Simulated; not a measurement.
Surface energy of relaxed, unreconstructed slabs of bcc W (J/m²), each level at its own lattice constant:

```csv
face,atoms in the slab,LDA,PBE,PBEsol
(100),8,4.45,4.02,4.37
(110),6,3.63,3.25,3.56
(111),18,?,3.52,3.87
(211),12,3.85,3.43,3.77
```

Estimate the withheld value from the ratio of LDA and PBE on the other faces.

Ratios: (100) 1.107, (110) 1.117, (211) 1.122; mean 1.115. For the (111) face: 3.52 × 1.115 = 3.92 J/m². The run gives 3.94 J/m².

The lowest value belongs to the (110) face at every level.

Levels without +SOC have no spin–orbit coupling.

The program's density-functional and Hartree–Fock values are scalar-relativistic unless marked +SOC, with PAW data made under PBE.

The program is a code for electronic structure.
